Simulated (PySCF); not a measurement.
Several species in one continuum solvent.

All values: wB97X-D/pcSseg-2 (PySCF, non-relativistic), each on one gas-phase PBE0-D3(BJ)/def2-TZVP geometry that isn't relaxed in the solvent. The solvent is an IEF-PCM continuum (van der Waals radii × 1.2). Only the electrostatic response of the medium enters.

Question: Order them by E(solvent) − E(gas) in chloroform (ε = 4.711), most negative first (kcal/mol).
A. `[CH3:1][CH2:2][N:3]([CH3:4])[CH3:5]` with C1–C2–N3–C4 -65°
B. `[CH3:1][NH:2][CH:3]([CH3:4])[CH3:5]` with C1–N2–C3–C4 71°
C. `[CH3:1][CH2:2][CH2:3][CH2:4][NH2:5]` with C1–C2–C3–C4 179°, C2–C3–C4–N5 64°, C3–C4–N5–H -62° and 57° (butylamine)

Answer: C (-3.1), B (-2.3), A (-1.6).

```csv
SMILES,charge,ΔE (kcal/mol),polarisation term (kcal/mol),HOMO shift (eV),dipole gas (D),dipole solvent (D),atoms
CCCCN,0,-3.1,-3.4,-0.05,1.39,1.67,16
CNC(C)C,0,-2.3,-2.5,-0.03,0.99,1.31,16
CCN(C)C,0,-1.6,-1.8,-0.02,0.53,0.75,16
```

The polarisation term is half the interaction of the solute with the induced surface charges.

The pairwise dispersion term of wB97X-D wasn't added to the energies; at a given geometry it leaves orbitals and properties as they are.

Timing: 6 timed runs behind this (wB97X-D/pcSseg-2 NMR shielding; inputs of 16 atoms) took 49 to 63 s of wall time each (median 60 s), on one thread of various Arm Neoverse and Intel Xeon processors. The hosts were shared with other jobs, which can slow a run.
